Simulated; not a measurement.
# C2H8Si: molecular dynamics, part 2 of 2

Purpose: to follow the molecule's vibrations and see whether its bonds hold. The start is relaxed first. Runs: 250 steps of 1 fs at constant energy, with velocities drawn for 200 K; 40 steps of 2.5 fs at constant energy (fourth-order Milne integrator), with velocities drawn for 1000 K. SMILES of the start: C[SiH2]C.

RKS PBE-D4/6-31G*. The steps go on from the part before.

### Step 8. Run 2

40 steps of 2.5 fs at constant energy (fourth-order milne integrator), with velocities drawn for 1000 K, from the relaxed start.

input.yaml

```yaml
crystal:
  periodic: [false, false, false]
  atoms:
    - { symbol: Si, position_ang: [0.002823, 0.002038, -0.032344] }
    - { symbol: H, position_ang: [0.095117, -0.094883, 1.467318] }
    - { symbol: H, position_ang: [1.411638, 0.102952, -0.554093] }
    - { symbol: C, position_ang: [-0.962208, 1.561085, -0.50658] }
    - { symbol: H, position_ang: [-1.992609, 1.522526, -0.113661] }
    - { symbol: H, position_ang: [-0.479388, 2.466335, -0.101509] }
    - { symbol: H, position_ang: [-1.021803, 1.671229, -1.602971] }
    - { symbol: C, position_ang: [-0.814226, -1.562705, -0.71831] }
    - { symbol: H, position_ang: [-1.843236, -1.672858, -0.334314] }
    - { symbol: H, position_ang: [-0.865554, -1.530618, -1.820374] }
    - { symbol: H, position_ang: [-0.247754, -2.465202, -0.431861] }
basis:
  gaussian: { orbitals: "6-31G*" }
hamiltonian:
  xc: pbe
  dispersion: d4
md:
  timestep: 2.5
  n_steps: 40
  ensemble: nve_milne
  temperature: 1000.0
  initial_velocities: maxwell_boltzmann
  seed: 200964
```

Launch:

```console
dft run input.yaml --threads 1 --pin off --max-ram 2048MiB --backend cpu --events-out ev --progress --plain --runs-dir out
```

Log, shortened:

```text
Warning: RAYON_NUM_THREADS=1 ignored (pool sized by the plan → 1); use --threads N
[...]
Functional definition: PBE
[...]
900 factors; their error is unknown
[...]
mean field -10074.46381099 eV, -370.2297163371 hartree, gradient 3.1e-5 eV, S^2 0.000000; 0 other end points of the search recorded, 0 dependent functions left out
[...]
reference -10074.46383806 eV, -370.2297173318 hartree; 17, 17 occupied and 48, 48 virtual orbitals, 900 factors
md step     0: t =     0.00 fs  T =  1000.0 K  F+E_penalty+E_count = -10074.63606521 eV  E_kin = 1.163340 eV  conserved = -10073.47272522 eV  (25 SCF iters)
[...]
md step    10: t =    25.00 fs  T = 23137.0 K  F+E_penalty+E_count = -10045.81852498 eV  E_kin = 26.916147 eV  conserved = -10018.90237819 eV  (52 SCF iters, 11 dispersion substeps)
[...]
md step    20: t =    50.00 fs  T = 725899.1 K  F+E_penalty+E_count = -10038.07248349 eV  E_kin = 844.467449 eV  conserved = -9193.60503459 eV  (366 SCF iters, 109 dispersion substeps)
[...]
WARN: mean field -10032.90495729 eV, -368.7024566332 hartree, gradient 2.2e-11 eV, S^2 0.000000; 8 other end points of the search recorded, 0 dependent functions left out; starts or descents were cut at the limit of passes or no minimum was shown, so a lower state may exist
[...]
WARN: mean field -10034.96435192 eV, -368.7781379901 hartree, gradient 2.7e-6 eV, S^2 0.000000; 0 other end points of the search recorded, 0 dependent functions left out; starts or descents were cut at the limit of passes or no minimum was shown, so a lower state may exist
[...]
WARN: mean field -10035.95497887 eV, -368.8145428590 hartree, gradient 2.4e-6 eV, S^2 0.000000; 0 other end points of the search recorded, 0 dependent functions left out; starts or descents were cut at the limit of passes or no minimum was shown, so a lower state may exist
WARN: mean field -10036.57912319 eV, -368.8374797394 hartree, gradient 5.8e-6 eV, S^2 0.000000; 0 other end points of the search recorded, 0 dependent functions left out; starts or descents were cut at the limit of passes or no minimum was shown, so a lower state may exist
WARN: mean field -10035.78686637 eV, -368.8083648385 hartree, gradient 6.6e-6 eV, S^2 0.000000; 0 other end points of the search recorded, 0 dependent functions left out; starts or descents were cut at the limit of passes or no minimum was shown, so a lower state may exist
[...]
md step    30: t =    75.00 fs  T = 298638.6 K  F+E_penalty+E_count = -10032.32539707 eV  E_kin = 347.418232 eV  conserved = -9684.90716516 eV  (14952 SCF iters, 109 dispersion substeps)
[...]
md step    39: t =    97.50 fs  T = 296436.7 K  F+E_penalty+E_count = -10035.33968240 eV  E_kin = 344.856663 eV  conserved = -9690.48301895 eV  (300 SCF iters)
[...]
md step    40: t =   100.00 fs  T = 889023.9 K  F+E_penalty+E_count = -10033.04325693 eV  E_kin = 1034.237000 eV  conserved = -8998.80625670 eV  (2870 SCF iters)
Total energy: -10033.04338735 eV, -368.7075438439 hartree
Atom 0 at    -0.209858     0.142813     0.642748 Å, force    -0.187062     0.550168    -0.049372 eV/Å
Atom 1 at    -0.719693     1.647816     0.508116 Å, force     0.186302    -0.550309     0.049362 eV/Å
Atom 2 at    11.955581     5.977471    -8.512453 Å, force    -2.855054    -1.698788    -1.308929 eV/Å
Atom 3 at     3.472232     1.318790    12.208222 Å, force    -1.685359    -1.499543    -1.153737 eV/Å
Atom 4 at     1.983741    -0.005420    11.188486 Å, force     1.685382     1.499703     1.153281 eV/Å
Atom 5 at     3.850071    27.944858   -17.530406 Å, force     0.000029    -0.000115     0.000093 eV/Å
Atom 6 at   -56.144863   -33.678771  -168.538620 Å, force     0.000001     0.000000     0.000001 eV/Å
Atom 7 at    10.687016     5.222634    -9.093648 Å, force     2.855357     1.699006     1.308621 eV/Å
Atom 8 at  -116.772955   -16.937496    74.505003 Å, force     0.000002     0.000002    -0.000001 eV/Å
Atom 9 at    -7.345571     2.550460   -13.530662 Å, force     0.000397    -0.000135     0.000688 eV/Å
Atom 10 at   -25.708569   -69.386499    47.901953 Å, force     0.000008     0.000010    -0.000008 eV/Å
Dipole moment:    10.359021     4.614904     3.703556 e Å
```

Wall time 31 min (1 thread of Arm Neoverse V1, shared host); peak memory 0.13 GiB.

### Step 9. What the atoms did

One step in 2; energies are changes from step 0:

```csv
time (fs),T (K),potential energy change (meV/atom),total energy change (meV/atom)
0.0,1000,0.0,0.00
5.0,952,49.0,43.85
10.0,646,72.6,35.21
15.0,5199,317.3,761.36
20.0,2330,185.6,326.29
25.0,23137,2619.8,4960.94
30.0,98244,1353.6,11637.94
35.0,698406,2111.1,75867.48
40.0,935940,2531.4,101408.94
45.0,271859,2844.7,31490.31
50.0,725899,3324.0,79987.97
55.0,876665,3680.0,96288.72
60.0,295915,3789.1,34978.81
65.0,742573,3604.1,82031.46
70.0,889927,3457.9,97469.13
75.0,298639,3846.4,35324.14
80.0,741679,3915.8,82248.75
85.0,887203,3903.7,97626.98
90.0,294467,3608.3,34644.87
95.0,748256,3479.6,82508.10
100.0,889024,3781.2,97696.95
```

time (fs), T (K) and a bar:
```
      0.0       1000 
      5.0        952 
      7.5        405 
     12.5        525 
     17.5       1962 
     22.5       2666 
     25.0      23137 #
     30.0      98244 ###
     35.0     698406 ######################
     40.0     935940 ##############################
     42.5     720530 #######################
     47.5     899521 #############################
     52.5     294934 #########
     57.5     755252 ########################
     60.0     295915 #########
     65.0     742573 ########################
     70.0     889927 #############################
     75.0     298639 ##########
     77.5     885659 ############################
     82.5     293946 #########
     87.5     745240 ########################
     92.5     893499 #############################
     95.0     748256 ########################
    100.0     889024 ############################
```

Bonds that form or break, judged by distance (formed within 1.15 times the sum of covalent radii and held on average over 10 fs, broken when stretched by half; pairs already stretched at the start don't count as bonds):

```csv
time (fs),bond,event
27.5,C4–H7,breaks
27.5,C8–H9,breaks
35.0,C4–H5,breaks
40.0,Si1–C4,breaks
40.0,C8–H11,breaks
42.5,Si1–C8,breaks
45.0,Si1–H3,breaks
47.5,C4–H6,breaks
57.5,C8–H10,breaks
```

On run 2: The run blows up, reaching 1037335 K, so it describes no real motion.

### Step 10. Summary of results

This closing draws on all 2 parts.

| quantity | value |
| --- | --- |
| relaxation of the start | 9 moves, 0.204 eV lower |
| run 1: length | 250 steps of 1 fs |
| run 1: temperature, first and last step | 200 and 127 K |
| run 1: temperature, second half | mean 100 K, from 43 to 141 K |
| run 1: potential energy, second half | +11 meV/atom from this run's first step |
| run 1: largest change of the total energy | 0.35 meV/atom |
| run 1: bonds formed or broken | 0 |
| run 2: length | 40 steps of 2.5 fs |
| run 2: temperature, first and last step | 1000 and 889024 K |
| run 2: temperature, second half | mean 642262 K, from 293946 to 893499 K |
| run 2: potential energy, second half | +3668 meV/atom from this run's first step |
| run 2: largest change of the total energy | 110972.67 meV/atom |
| run 2: bonds formed or broken | 9 |

In words: Mean temperatures of the second halves: 100 K, none that means anything (unstable run). Bonds changed in run 2 (an artefact of the unstable or too long step). 100 fs on 11 atoms is far too short and small for converged averages. The nuclei move classically, without zero-point motion, which matters most for hydrogen.
